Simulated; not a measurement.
`N=C(Cl)C=S` + H₂O → `N=C(O)Cl` + `C=S`  (formal hydrolysis of a C–C bond)

Program: an electronic-structure code. Geometries: PBE0-D4/def2-TZVP. ΔE: electronic, gas phase. CBS: MP2 limit from def2 TZ/QZ plus the TZ coupled-cluster correction, frozen cores. This one scheme is used for every species. Functionals use def2-TZVPP. Each species was taken in one conformer, which may not be the lowest.

**Question.** Is it downhill or uphill in electronic energy at CCSD(T)/CBS, and by how much? (Estimate.)

**Answer.** The calculation gave: Uphill: ΔE = +15.4 kJ/mol.

**Question.** What do these levels give: B97M-V, PBE0-D4, BHLYP-D4, CAM-B3LYP-D4, r2SCANh, LC-ωPBE, MP2/def2-SVP, CCSD/def2-SVP, CCSD(T)/def2-SVP, CCSD/def2-TZVPP, CCSD(T)/def2-TZVPP, MP2/CBS(def2)? (Estimate.)

**Answer.** The calculation gave: B97M-V 1.9, PBE0-D4 4.4, BHLYP-D4 1.3, CAM-B3LYP-D4 -0.8, r2SCANh -0.3, LC-ωPBE -4.9, MP2/def2-SVP 3.0, CCSD/def2-SVP -4.9, CCSD(T)/def2-SVP -2.2, CCSD/def2-TZVPP 5.9, CCSD(T)/def2-TZVPP 10.4, MP2/CBS(def2) 23.4 kJ/mol.

**Question.** What do rigid-rotor, harmonic-oscillator terms from PBE0-D4/def2-TZVP frequencies (298.15 K, 1 bar) make of the CCSD(T)/CBS value? (Best estimate.)

**Answer.** The program gave: ΔZPE = +4.2 kJ/mol, ΔH = +16.4 kJ/mol, ΔS = 3 J/(mol·K), ΔG = +15.5 kJ/mol.

Largest T1 diagnostic among the species: 0.016.

The D4 term adds +8.2 kJ/mol with B3LYP and +4.5 kJ/mol with PBE0; it sums over pairs of atoms, weighted by their polarisabilities, and B3LYP, whose exchange is more repulsive, gets the larger term. From BLYP to BHLYP (50 % exact exchange), in def2-TZVPP and without D4, ΔE moves by −3.0 kJ/mol. In def2-TZVPP, CCSD(T) changes the Hartree–Fock value by +27.1 kJ/mol (the triples alone add +4.5 kJ/mol) and MP2 changes it by +35.1 kJ/mol.

B3LYP here is the variant with VWN-RPA as its local correlation; programs differ in this.

Wall-clock times of runs on species here (3 to 7 atoms): CCSD(T)/def2-SVP single point (4 runs), 0.15 to 3.7 s each; BHLYP-D4/def2-TZVPP single point (4 runs), 0.25 to 4.1 s each; B3LYP-D4/def2-TZVPP single point (4 runs), 0.25 to 6 s each; LC-wPBE/def2-TZVPP single point (3 runs), 0.75 to 3.2 s each; PBE0-D4/def2-TZVP relaxation (4 runs), 0.8 to 37 s each; PBE0-D4/def2-TZVP vibrational analysis (4 runs), 0.8 s to 2.5 min each. They ran on 2 threads of Arm Neoverse V1 (where recorded). Some hosts were shared, and the program was a development build.
